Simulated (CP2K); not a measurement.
# HF/STO-3G run of SiO2 (silicon dioxide molecule)

What is the energy change on altering one bond length of SiO2 (silicon dioxide molecule) at HF/STO-3G? 

The results are computed with CP2K 2026.2.

9 further runs of the same task are left out: 7 that didn't finish, 2 set aside as unsound or not needed.

## 1. The system as given

The species is SiO2 (3 atoms), meant as a singlet with charge 0. SMILES: `O=[Si]=O`. The coordinates come from a PBE0-D4/def2-TZVP relaxation.

Bond lengths: O1–Si2 1.506 Å, Si2–O3 1.506 Å. Angles: O1–Si2–O3 180.0°.

## 2. The energy at HF/STO-3G

The input, molecule.xyz:

```xyz
3

O      0.697730     1.229600     0.518760
Si    -0.000010     0.000000     0.000000
O     -0.697730    -1.229610    -0.518760
```

The input, run.inp:

```
&GLOBAL
   PROJECT run
   RUN_TYPE ENERGY
   PRINT_LEVEL MEDIUM
&END GLOBAL

&FORCE_EVAL
   METHOD Quickstep
   &DFT
      BASIS_SET_FILE_NAME ./sto_3g.basis
      POTENTIAL_FILE_NAME POTENTIAL
      CHARGE 0
      MULTIPLICITY 1
      &QS
         METHOD GAPW
         EPS_DEFAULT 1.0E-10
      &END QS
      &MGRID
         CUTOFF 280
         REL_CUTOFF 50
         NGRIDS 4
      &END MGRID
      &POISSON
         PERIODIC NONE
         POISSON_SOLVER MULTIPOLE
      &END POISSON
      &SCF
         SCF_GUESS ATOMIC
         EPS_SCF 1.0E-07
         MAX_SCF 80
         ADDED_MOS 10
         &DIAGONALIZATION
            ALGORITHM STANDARD
         &END DIAGONALIZATION
         &MIXING
            METHOD DIRECT_P_MIXING
            ALPHA 0.4
         &END MIXING
      &END SCF
      &XC
         &XC_FUNCTIONAL NONE
         &END XC_FUNCTIONAL
         &HF
            FRACTION 1
            &SCREENING
               EPS_SCHWARZ 1.0E-10
               SCREEN_ON_INITIAL_P F
            &END SCREENING
            &INTERACTION_POTENTIAL
               POTENTIAL_TYPE COULOMB
            &END INTERACTION_POTENTIAL
            &MEMORY
               MAX_MEMORY 1050
            &END MEMORY
         &END HF
      &END XC
      &PRINT
         &MOMENTS
            PERIODIC F
            REFERENCE COM
            MAX_MOMENT 1
         &END MOMENTS
         &MO ON
            ENERGIES T
            OCCUPATION_NUMBERS T
            NDIGITS 6
            &EACH
               QS_SCF 0
            &END EACH
            ADD_LAST NUMERIC
         &END MO
         &LOWDIN ON
         &END LOWDIN
         &HIRSHFELD OFF
         &END HIRSHFELD
      &END PRINT
   &END DFT
   &SUBSYS
      &CELL
         ABC [angstrom] 8.4 9.5 8
         PERIODIC NONE
      &END CELL
      &TOPOLOGY
         COORD_FILE_NAME molecule.xyz
         COORD_FILE_FORMAT XYZ
         &CENTER_COORDINATES
         &END CENTER_COORDINATES
      &END TOPOLOGY
      &KIND O
         BASIS_SET STO-3G
         POTENTIAL ALL
         LEBEDEV_GRID 194
         RADIAL_GRID 100
      &END KIND
      &KIND Si
         BASIS_SET STO-3G
         POTENTIAL ALL
         LEBEDEV_GRID 194
         RADIAL_GRID 100
      &END KIND
   &END SUBSYS
&END FORCE_EVAL
```

The run is started by

```sh
$ OMP_NUM_THREADS=1 cp2k.psmp run.inp > run.out
```

Output (excerpt; [...] marks lines left out):

```text
CP2K| version string:                                       CP2K version 2026.2
[...]
 GLOBAL| Method name                                                        CP2K
[...]
 GLOBAL| Run type                                                         ENERGY
[...]
 *** WARNING in qs_environment.F:2210 :: More added MOs requested than     ***
 *** available. The full set of unoccupied MOs will be used. Use           ***
 *** 'ADDED_MOS -1' to always use all available MOs and to get rid of this ***
[...]
 DFT| Spin restricted Kohn-Sham (RKS) calculation                            RKS
 DFT| Multiplicity                                                             1
[...]
 DFT| Charge                                                                   0
[...]
 QS| Method:                                                                GAPW
[...]
 QS| Density cutoff [a.u.]:                                                140.0
[...]
 QS| Relative density cutoff [a.u.]:                                        25.0
[...]
                             - Atoms:                                          3
[...]
                             - Spherical basis functions:                     19
[...]
 Number of electrons:                                                         30
[...]
     1 P_Mix/Diag. 0.40E+00    0.4     1.39058431      -432.9110952273 -4.33E+02
[...]
    16 DIIS/Diag.  0.63E-07    0.1     0.00000006      -433.1371040555  0.00E+00
  *** SCF run converged in    16 steps ***
[...]
  Overlap energy of the core charge distribution:               0.00000136601779
  Self energy of the core charge distribution:               -271.48064770046466
  Core Hamiltonian energy:                                   -167.88533053023610
  Hartree energy:                                              40.00875614929533
  Exchange-correlation energy:                                  0.00000000000000
  Hartree-Fock Exchange energy:                               -37.24420285149480
[...]
                     Mulliken Population Analysis
 #  Atom  Element  Kind  Atomic population                           Net charge
       1     O        1          8.473704                             -0.473704
       2     Si       2         13.052592                              0.947408
       3     O        1          8.473704                             -0.473704
 # Total charge                             30.000000                  0.000000
[...]
  Dipole moment [Debye]
    X= -0.3839947E-04 Y=  0.1896035E-04 Z= -0.7486312E-07  Total=      0.0000428
 ENERGY| Total FORCE_EVAL ( QS ) energy [hartree]           -433.137104055507166
[...]
```

Wall time 3.3 s (1 thread of Arm Neoverse V1, shared host); peak memory 0.37 GiB.

## 3. The distorted shape, same level

The input, job.inp:

```
&global
  project job
  run_type ENERGY
  print_level MEDIUM
&end global

&force_eval
  method Quickstep
  &dft
    basis_set_file_name ./sto_3g.basis
    potential_file_name POTENTIAL
    &qs
      method GAPW
      eps_default 1.0E-10
    &end qs
    &mgrid
      cutoff 280
      rel_cutoff 50
      ngrids 4
    &end mgrid
    &poisson
      periodic NONE
      poisson_solver MULTIPOLE
    &end poisson
    &scf
      scf_guess ATOMIC
      eps_scf 1.0E-07
      max_scf 150
      added_mos 5
      &diagonalization
        algorithm STANDARD
      &end diagonalization
      &mixing
        method DIRECT_P_MIXING
        alpha 0.4
      &end mixing
    &end scf
    &xc
      &xc_functional NONE
      &end xc_functional
      &hf
        fraction 1
        &screening
          eps_schwarz 1.0E-10
        &end screening
        &memory
          max_memory 1050
        &end memory
      &end hf
    &end xc
    &print
      &moments
        periodic F
        reference COM
        max_moment 1
      &end moments
      &mo ON
        energies T
        occupation_numbers T
        ndigits 6
        &each
          qs_scf 0
        &end each
        add_last NUMERIC
      &end mo
      &lowdin ON
      &end lowdin
      &hirshfeld OFF
      &end hirshfeld
      &mo_molden ON
        ndigits 8
      &end mo_molden
    &end print
  &end dft
  &subsys
    &cell
      abc 8.6 9.8 8.2
      periodic NONE
    &end cell
    &coord
      O      0.907039     1.598457     0.674378
      Si    -0.000010     0.000000     0.000000
      O     -0.697730    -1.229610    -0.518760
    &end coord
    &topology
      &center_coordinates
      &end center_coordinates
    &end topology
    &kind O
      basis_set STO-3G
      potential ALL
      lebedev_grid 194
      radial_grid 100
    &end kind
    &kind Si
      basis_set STO-3G
      potential ALL
      lebedev_grid 194
      radial_grid 100
    &end kind
  &end subsys
&end force_eval
```

The run is started by

```sh
$ OMP_NUM_THREADS=1 cp2k.psmp -i job.inp > job.out 2>&1
```

Output (excerpt; [...] marks lines left out):

```text
CP2K| version string:                                       CP2K version 2026.2
[...]
 GLOBAL| Method name                                                        CP2K
[...]
 GLOBAL| Run type                                                         ENERGY
[...]
 DFT| Spin restricted Kohn-Sham (RKS) calculation                            RKS
 DFT| Multiplicity                                                             1
[...]
 DFT| Charge                                                                   0
[...]
 QS| Method:                                                                GAPW
[...]
 QS| Density cutoff [a.u.]:                                                140.0
[...]
 QS| Relative density cutoff [a.u.]:                                        25.0
[...]
                             - Atoms:                                          3
[...]
                             - Spherical basis functions:                     19
[...]
 Number of electrons:                                                         30
[...]
     1 P_Mix/Diag. 0.40E+00    0.4     1.14409426      -432.4227612507 -4.32E+02
[...]
    24 DIIS/Diag.  0.90E-07    0.2     0.00000006      -433.1009624732 -1.14E-13
  *** SCF run converged in    24 steps ***
[...]
  Overlap energy of the core charge distribution:               0.00000068302442
  Self energy of the core charge distribution:               -271.48064770046466
  Core Hamiltonian energy:                                   -168.12542436376467
  Hartree energy:                                              40.26420678239774
  Exchange-correlation energy:                                  0.00000000000000
  Hartree-Fock Exchange energy:                               -37.17511193821392
[...]
                     Mulliken Population Analysis
 #  Atom  Element  Kind  Atomic population                           Net charge
       1     O        1          8.247754                             -0.247754
       2     Si       2         13.288294                              0.711706
       3     O        1          8.463952                             -0.463952
 # Total charge                             30.000000                  0.000000
[...]
  Dipole moment [Debye]
    X= -0.1173029E+00 Y= -0.2034883E+00 Z= -0.8766546E-01  Total=      0.2507044
 ENERGY| Total FORCE_EVAL ( QS ) energy [hartree]           -433.100962473181767
[...]
```

Wall time 5.1 s (1 thread of Arm Neoverse V1, shared host); peak memory 0.4 GiB.

## 4. What came out

Level: HF/STO-3G.

```
                                                          quantity          value
                                         first shape: total energy  -433.13710 Eh
                                        first shape: dipole moment         0.00 D
                                          first shape: HOMO energy       -7.80 eV
                                          first shape: LUMO energy        8.03 eV
                                        first shape: HOMO–LUMO gap       15.82 eV
                                     distorted shape: total energy  -433.10096 Eh
                                    distorted shape: dipole moment         0.25 D
                                      distorted shape: HOMO energy       -8.13 eV
                                      distorted shape: LUMO energy        6.91 eV
                                    distorted shape: HOMO–LUMO gap       15.04 eV
energy change with the O1–Si2 bond stretched from 1.506 to 1.958 Å       0.983 eV
```

With the O1–Si2 bond stretched from 1.506 to 1.958 Å the energy rises by 0.98 eV (22.7 kcal/mol). The first shape isn't relaxed at this level, so the change isn't measured from a minimum. The minimal basis adds a large error of its own.
